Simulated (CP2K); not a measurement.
# SiCl2 (SMILES Cl[Si]Cl) at PM6

Aim: the vertical electron affinity of SiCl2 at PM6, from 2 runs. 

The calculation is run with CP2K 2026.2.

1 further run of the same task is left out (it didn't finish).

## (1) The molecule

SiCl2 has 3 atoms, charge 0, and is taken as a singlet. SMILES: `Cl[Si]Cl`. The coordinates come from a PBE0-D4/def2-TZVP relaxation.

Bond lengths: Cl1–Si2 2.077 Å, Si2–Cl3 2.077 Å. Angles: Cl1–Si2–Cl3 101.3°.

## (2) Energy and forces at PM6

run.inp reads:

```
&FORCE_EVAL
  METHOD Quickstep
  &DFT
    ! Quickstep
    &QS
      METHOD PM6
      EPS_DEFAULT 1.0E-10
      &SE
        &COULOMB
          CUTOFF [angstrom] 50
          RC_RANGE [angstrom] 0
        &END COULOMB
        &EXCHANGE
          CUTOFF [angstrom] 50
          RC_RANGE [angstrom] 0
        &END EXCHANGE
      &END SE
    &END QS
    &POISSON
      PERIODIC NONE
      POISSON_SOLVER ANALYTIC
    &END POISSON
    ! self-consistent field
    &SCF
      SCF_GUESS ATOMIC
      EPS_SCF 1.0E-07
      MAX_SCF 80
      ADDED_MOS 2
      &DIAGONALIZATION
        ALGORITHM STANDARD
      &END DIAGONALIZATION
      &MIXING
        METHOD DIRECT_P_MIXING
        ALPHA 0.4
      &END MIXING
    &END SCF
    &PRINT
      &MOMENTS
        PERIODIC F
        REFERENCE COM
        MAX_MOMENT 1
      &END MOMENTS
      &MO ON
        ENERGIES T
        OCCUPATION_NUMBERS T
        NDIGITS 6
        &EACH
          QS_SCF 0
        &END EACH
        ADD_LAST NUMERIC
      &END MO
      &HIRSHFELD OFF
      &END HIRSHFELD
    &END PRINT
  &END DFT
  &SUBSYS
    ! vacuum box
    &CELL
      ABC 17.2 19.2 16.8
      PERIODIC NONE
    &END CELL
    &COORD
      UNIT bohr
      Cl     0.5552015     3.0307428     0.6387274
      Si    -1.4552781    -0.0196532    -0.7974644
      Cl     0.9000766    -3.0110896     0.1587370
    &END COORD
    &TOPOLOGY
      &CENTER_COORDINATES
      &END CENTER_COORDINATES
    &END TOPOLOGY
  &END SUBSYS
  ! extra output
  &PRINT
    &FORCES ON
    &END FORCES
  &END PRINT
&END FORCE_EVAL

&GLOBAL
  PROJECT_NAME run
  RUN_TYPE ENERGY_FORCE
  PRINT_LEVEL MEDIUM
&END GLOBAL
```

The run is started by

```sh
$ OMP_NUM_THREADS=1 cp2k.psmp -i run.inp > run.out 2>&1
```

What it wrote:

```text
CP2K| version string:                                       CP2K version 2026.2
[...]
 GLOBAL| Method name                                                        CP2K
[...]
 GLOBAL| Run type                                                   ENERGY_FORCE
[...]
                             - Atoms:                                          3
[...]
                             - Spherical basis functions:                     27
[...]
 Number of electrons:                                                         18
[...]
     1 P_Mix/Diag. 0.40E+00    0.0     0.97819099       -19.8798900378 -1.99E+01
[...]
    19 DIIS/Diag.  0.29E-07    0.0     0.00000009       -21.4093463038 -7.11E-15
  *** SCF run converged in    19 steps ***
  Core-core repulsion energy [eV]:                            489.53529938435213
  Core Hamiltonian energy [eV]:                              -920.77615432064295
  Two-electron integral energy [eV]:                         -302.67417090822750
  Electronic energy [eV]:                                   -1072.11323977475672
  Total energy [eV]:                                         -582.57794039040459
  Atomic reference energy [eV]:                               581.46150495070572
  Heat of formation [kcal/mol]:                               -25.74561489822543
[...]
 SE_DIPOLE| Moment [Debye]          1.87204560       0.02496684       1.02581015
 SE_DIPOLE| Derivative [a.u.]       0.00000000       0.00000000       0.00000000
 ENERGY| Total FORCE_EVAL ( QS ) energy [hartree]            -21.409346303791114
 FORCES| Atomic forces [hartree/bohr]
 FORCES|   Atom     x               y               z               |f|
 FORCES|      1 -3.74142833E-04  1.30939003E-02  1.24422707E-03   1.31582031E-02
 FORCES|      2 -7.34662858E-04 -2.44356893E-05 -4.04186946E-04   8.38864533E-04
 FORCES|      3  1.10880569E-03 -1.30694647E-02 -8.40040124E-04   1.31432882E-02
 FORCES| Sum    -1.38777878E-16 -2.22044605E-16  4.16333634E-17
 FORCES| Total atomic force                                       2.65134764E-16
[...]
```

Run time: 0.47 s. Hardware: 1 thread of Arm Neoverse N1, shared host; peak memory 0.14 GiB.

## (3) The doublet anion, same level

job.inp reads:

```
&GLOBAL
   PROJECT job
   RUN_TYPE ENERGY_FORCE
   PRINT_LEVEL MEDIUM
&END GLOBAL

&FORCE_EVAL
   METHOD QS
   &DFT
      CHARGE -1
      MULTIPLICITY 2
      UKS T
      &QS
         METHOD PM6
         EPS_DEFAULT 1.0E-10
         &SE
            &COULOMB
               CUTOFF [angstrom] 50
               RC_RANGE [angstrom] 0
            &END COULOMB
            &EXCHANGE
               CUTOFF [angstrom] 50
               RC_RANGE [angstrom] 0
            &END EXCHANGE
         &END SE
      &END QS
      &POISSON
         PERIODIC NONE
         POISSON_SOLVER ANALYTIC
      &END POISSON
      &SCF
         SCF_GUESS ATOMIC
         EPS_SCF 1.0E-07
         MAX_SCF 100
         &DIAGONALIZATION
            ALGORITHM STANDARD
         &END DIAGONALIZATION
         &MIXING
            METHOD DIRECT_P_MIXING
            ALPHA 0.4
         &END MIXING
      &END SCF
      &PRINT
         &MOMENTS
            PERIODIC F
            REFERENCE COM
            MAX_MOMENT 1
         &END MOMENTS
         &MO ON
            ENERGIES T
            OCCUPATION_NUMBERS T
            NDIGITS 6
            &EACH
               QS_SCF 0
            &END EACH
            ADD_LAST NUMERIC
         &END MO
         &HIRSHFELD OFF
         &END HIRSHFELD
      &END PRINT
   &END DFT
   &SUBSYS
      &CELL
         ABC 17.2 19.2 16.8
         PERIODIC NONE
      &END CELL
      &COORD
         UNIT bohr
         Cl     0.5552015     3.0307428     0.6387274
         Si    -1.4552781    -0.0196532    -0.7974644
         Cl     0.9000766    -3.0110896     0.1587370
      &END COORD
      &TOPOLOGY
         &CENTER_COORDINATES
         &END CENTER_COORDINATES
      &END TOPOLOGY
   &END SUBSYS
   &PRINT
      &FORCES ON
      &END FORCES
   &END PRINT
&END FORCE_EVAL
```

The run is started by

```sh
$ OMP_NUM_THREADS=1 cp2k.psmp -i job.inp > job.out 2>&1
```

What it wrote:

```text
CP2K| version string:                                       CP2K version 2026.2
[...]
 GLOBAL| Method name                                                        CP2K
[...]
 GLOBAL| Run type                                                   ENERGY_FORCE
[...]
                             - Atoms:                                          3
[...]
                             - Spherical basis functions:                     27
[...]
 Number of electrons:                                                         10
[...]
     1 P_Mix/Diag. 0.40E+00    0.0     0.42704671       -18.6768363860 -1.87E+01
[...]
    22 DIIS/Diag.  0.72E-07    0.0     0.00000010       -21.4733136265 -1.10E-13
  *** SCF run converged in    22 steps ***
  Core-core repulsion energy [eV]:                            489.53529938435213
  Core Hamiltonian energy [eV]:                              -945.83007460959061
  Two-electron integral energy [eV]:                         -256.04760907397730
  Electronic energy [eV]:                                   -1073.85387914657917
  Total energy [eV]:                                         -584.31857976222716
  Atomic reference energy [eV]:                               581.46150495070572
  Heat of formation [kcal/mol]:                               -65.88571557051772
[...]
 SE_DIPOLE| Moment [Debye]         -1.67896056      -0.02301816      -0.92007616
 SE_DIPOLE| Derivative [a.u.]       0.00000000       0.00000000       0.00000000
 ENERGY| Total FORCE_EVAL ( QS ) energy [hartree]            -21.473313626474877
 FORCES| Atomic forces [hartree/bohr]
 FORCES|   Atom     x               y               z               |f|
 FORCES|      1  1.51725033E-02  3.20663887E-02  1.18393510E-02   3.73982403E-02
 FORCES|      2 -3.39665678E-02 -4.75424627E-04 -1.86148749E-02   3.87358662E-02
 FORCES|      3  1.87940645E-02 -3.15909641E-02  6.77552383E-03   3.73779828E-02
 FORCES| Sum    -1.11022302E-16 -2.22044605E-16  6.93889390E-17
 FORCES| Total atomic force                                       2.57768468E-16
[...]
```

Wall time 0.5 s (1 thread of Arm Neoverse N1, shared host); peak memory 0.14 GiB.

## (4) Summary of results

Level: PM6.

```
                                                quantity           value
                             singlet SiCl2: total energy    -21.40935 Eh
                            singlet SiCl2: dipole moment          2.13 D
                              singlet SiCl2: HOMO energy        -8.77 eV
                              singlet SiCl2: LUMO energy        -1.61 eV
                            singlet SiCl2: HOMO–LUMO gap         7.16 eV
singlet SiCl2: heat of formation at this unrelaxed shape  -25.7 kcal/mol
                 singlet SiCl2: largest force on an atom      0.677 eV/Å
                             doublet anion: total energy    -21.47331 Eh
       doublet anion: HOMO energy (highest over α and β)        -1.86 eV
doublet anion: heat of formation at this unrelaxed shape  -65.9 kcal/mol
                 doublet anion: largest force on an atom      1.992 eV/Å
       vertical electron affinity (to the doublet anion)        1.741 eV
```

In words: At fixed nuclei the extra electron is bound by 1.74 eV (40 kcal/mol). The largest force (singlet SiCl2) is 0.68 eV/Å: the shape isn't a stationary point for this species at this level. A minimal valence basis can't be trusted even for the sign of an electron affinity.
